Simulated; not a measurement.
Program: an electronic-structure code.

The input (input.yaml):

```yaml
crystal:
  periodic: [false, false, false]
  atoms:
    - { symbol: C, position_ang: [-0.375835, 0.950878, 0.485215] }
    - { symbol: O, position_ang: [-0.755243, -0.203903, -0.331001] }
    - { symbol: Si, position_ang: [0.389935, -1.496341, -0.277699] }
    - { symbol: H, position_ang: [0.679894, 1.270226, 0.337991] }
    - { symbol: H, position_ang: [-0.526772, 0.767552, 1.572138] }
    - { symbol: H, position_ang: [-1.031909, 1.796405, 0.194881] }
    - { symbol: H, position_ang: [0.016137, -2.245329, -1.472738] }
    - { symbol: H, position_ang: [1.695993, -0.896587, -0.564587] }
magnetization:
  spin_polarized: true
  initial_magnetization: 1
basis:
  gaussian: { orbitals: STO-3G }
hamiltonian:
  xc: b3lyp
md:
  timestep: 0.5
  n_steps: 25
  ensemble: berendsen
  temperature: 700.0
  initial_velocities: maxwell_boltzmann
  seed: 924886
  nose_hoover: { tau: 1.0, chain_length: 1 }
```

Command:

```bash
$ dft run input.yaml --threads 1 --pin off --max-ram 2048MiB --backend cpu --events-out ev --progress --plain --runs-dir out
```

What happens when this is run?

The input was rejected before any iteration.

```
Error: YAML parse error: error: line 22 column 13: unknown variant `berendsen`, expected one of nve, nve_milne, nvt_langevin, nvt_nose_hoover, npt_langevin
  --> <input>:22:13
   |
20 |   timestep: 0.5
21 |   n_steps: 25
22 |   ensemble: berendsen
   |             ^ unknown variant `berendsen`, expected one of nve, nve_milne, nvt_langevin, nvt_nose_hoover, npt_langevin
23 |   temperature: 700.0
24 |   initial_velocities: maxwell_boltzmann
```

The B3LYP/STO-3G dynamics run behind this (8 atoms in its input) lasted 0.03 s of wall time on one thread of Arm Neoverse V2. The host was shared, and the program was a development build.
